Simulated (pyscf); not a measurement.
Optimised with ωB97X-D3(BJ)/def2-SVP in PySCF.

Problem. Estimate by transition-state theory the rate constant of `[NH2][SiH2][NH][SiH2][NH2]` + `[FH]` → `[NH2][SiH2][NH][SiH]([NH2])[F]` + `[H][H]` (singlet surface; H–Si, F–H broken, F–Si, H–H formed) at 900 K, with ωB97M-D3(BJ)/def2-TZVP energies (ideal gas, 1 atm, RRHO with modes under 100 cm⁻¹ raised to 100, one conformer, R ln 2 for chiral ones without a mode under 150 cm⁻¹; no tunnelling).

Solution. The electronic barrier is 18.6 kcal/mol and the thermal terms add +31.9, so ΔG‡ = 50.4 kcal/mol. With k_BT/h = 1.88e+13 s⁻¹ and RT = 1.788 kcal/mol, and a volume of 1.23e-19 cm³ per molecule at 1 atm, k = 1.3e-18 cm³ molecule⁻¹ s⁻¹. Wigner's tunnelling factor for 1028i cm⁻¹ would be 1.11. A shift of 1 kcal/mol in the barrier changes k by a factor 1.7. The same reactants also have a lower saddle, for a hydrogen exchange between HF and the two NH₂ groups that gives back H₂N–SiH₂–NH–SiH₂–NH₂ + HF, so no net reaction (barrier +13.0 kcal/mol at ωB97M-D3(BJ)/def2-TZVP, against +18.6 kcal/mol here). This is the saddle that the search found; another between the same sides may lie lower.
